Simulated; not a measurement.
**BF₃ (triplet): relaxing a cheap start**

Program: an electronic-structure code, Gaussian basis. Level of theory: UKS PBE0/def2-TZVP. These are calculated values, not measurements.

### Step 1. Where the work starts

4 atoms, charge 0, spin multiplicity 3.

Atoms are counted from 1 here; the program's logs count them from 0.

Bond lengths: B1–F2 1.428 Å, B1–F3 1.428 Å, B1–F4 1.437 Å. Angles: F2–B1–F3 103.6°, F2–B1–F4 101.0°, F3–B1–F4 101.0°.

Geometry (Å):

```xyz
4
BF3
B     0.0087    0.0135   -0.5328
F     1.2879    0.0103    0.1030
F    -0.6769    1.0961    0.0983
F    -0.6160   -1.1142    0.1019
```

The start was built by rule and, where that kept it together, relaxed with GFN2-xTB. Sticks and bond lists go by distance. 

### Step 2. Relaxation

File in.yaml:

```yaml
crystal:
  periodic: [false, false, false]
  atoms:
    - {symbol: B, position_ang: [0.008745, 0.013537, -0.532789]}
    - {symbol: F, position_ang: [1.287882, 0.010317, 0.102988]}
    - {symbol: F, position_ang: [-0.676862, 1.096148, 0.098330]}
    - {symbol: F, position_ang: [-0.615996, -1.114169, 0.101864]}
basis:
  gaussian: {orbitals: def2-TZVP}
magnetization: {spin_polarized: true, initial_magnetization: 2}
hamiltonian: {xc: pbe0}
relax: {f_tol: 0.004, max_steps: 80}
```

Started as:

```console
> dft run in.yaml --threads 1 --pin off --events-out ev --progress --plain --max-ram 2176MiB
```

What time and memory should one allow on 1 thread of Arm Neoverse V2, shared host?

About 2.5 min, with a peak of 0.29 GiB.
